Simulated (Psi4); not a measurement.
**TD-PBE/6-31G(d) (spherical functions, save jk yes, sweep point 2) run of NO+ (nitrosonium)**

Wanted: the vertical excitations of NO+ (nitrosonium). 

The results are computed with Psi4 1.11.

## 1. Starting point

NO+ has 2 atoms, charge +1, and is taken as a singlet. As SMILES, `N#[O+]`. The bond length is the measured one.

Bond lengths: N1–O2 1.063 Å.

## 2. The vertical excitations at TD-PBE/6-31G(d) (spherical functions, save jk yes, sweep point 2)

The input, job.in:

```
memory 1600 MB

molecule m {
  1 1
  N      0.000000     0.000000     0.000000
  O      0.000000     0.000000     1.063220
  symmetry c1
}

set {
  basis                6-31G*
  reference            rks
  puream               true
  scf_type             pk
  dft_radial_points    99
  dft_spherical_points 590
  save_jk              true
}

from psi4.driver.procrouting.response.scf_response import tdscf_excitations
energy_value, wavefunction = energy('pbe', return_wfn=True)
states = tdscf_excitations(wavefunction, states=2, tda=False)
```

Command:

```
psi4 -i job.in -o job.out -n 1
```

job.out:

```text
[...]
  Running in c1 symmetry.
[...]
  Nuclear repulsion =   27.871864522413048
[...]
  Multiplicity = 1
[...]
  Nalpha       = 7
  Nbeta        = 7
[...]
    Number of basis functions: 28
[...]
   @RKS iter   1:  -129.40192903548976    2.50912e-01   3.04202e-03 ADIIS/DIIS
[...]
   @RKS iter   7:  -129.40554116853525   -3.84969e-09   1.69403e-07 DIIS
[...]
    Orbital Energies [Eh]
    ---------------------
    Doubly Occupied:
       1A    -19.408730     2A    -14.637488     3A     -1.688779
       4A     -1.022613     5A     -0.936962     6A     -0.936962
       7A     -0.850979
[...]
  @RKS Final Energy:  -129.40554116853525
   => Energetics <=
    Nuclear Repulsion Energy =             27.8718645224130483
    One-Electron Energy =                -224.9631721584774482
    Two-Electron Energy =                  82.5386439697387004
    DFT Exchange-Correlation Energy =     -14.8528775022095481
    Empirical Dispersion Energy =           0.0000000000000000
    VV10 Nonlocal Energy =                  0.0000000000000000
    Total Energy =                       -129.4055411685352510
[...]
 Multipole Moments:
 ------------------------------------------------------------------------------------
     Multipole            Electronic (a.u.)      Nuclear  (a.u.)        Total (a.u.)
 ------------------------------------------------------------------------------------
 L = 1.  Multiply by 2.5417464519 to convert [e a0] to [Debye]
 Dipole X            :          0.0000000            0.0000000            0.0000000
 Dipole Y            :         -0.0000000            0.0000000           -0.0000000
 Dipole Z            :         -0.1399259            0.0040314           -0.1358946
 Magnitude           :                                                    0.1358946
[...]
**********                               WARNING                                **********
**********       The names of excited state variables changed between 1.5       **********
[...]
**********                               WARNING                                **********
**********  Length-gauge rotatory strengths are **NOT** gauge-origin invariant  **********
[...]
                                    Excitation Energy         Total Energy        Oscillator Strength             Rotatory Strength
[...]
Excited State    1 (1 A):   0.36028 au   126.47 nm f = 0.0143
[...]
Excited State    2 (1 A):   0.36028 au   126.47 nm f = 0.0143
[...]
**********                               WARNING                                **********
**********       The names of excited state variables changed between 1.5       **********
[...]
```

Run time: 6.6 s. Hardware: 1 thread of Intel Xeon Platinum 8259CL at 2.50GHz (Skylake/Cascade Lake), shared host; peak memory 0.3 GiB.

The roots found:

```csv
excited state,energy (eV),strength,label
1,9.804,0.0143,A 1
2,9.804,0.0143,A 1
```

## 3. Outcome

At TD-PBE/6-31G* (spherical functions, save jk yes, sweep point 2):

```
                              quantity          value
     ground-state or mean-field energy  -129.40554 Eh
  HOMO energy (PBE Kohn–Sham orbitals)      -23.16 eV
  LUMO energy (PBE Kohn–Sham orbitals)      -14.61 eV
HOMO–LUMO gap (PBE Kohn–Sham orbitals)        8.54 eV
              lowest excitation energy        9.80 eV
```

In words: The brightest of the 2 transitions from the ground state lies at 9.80 eV (126 nm, f = 0.029, degenerate roots summed). 
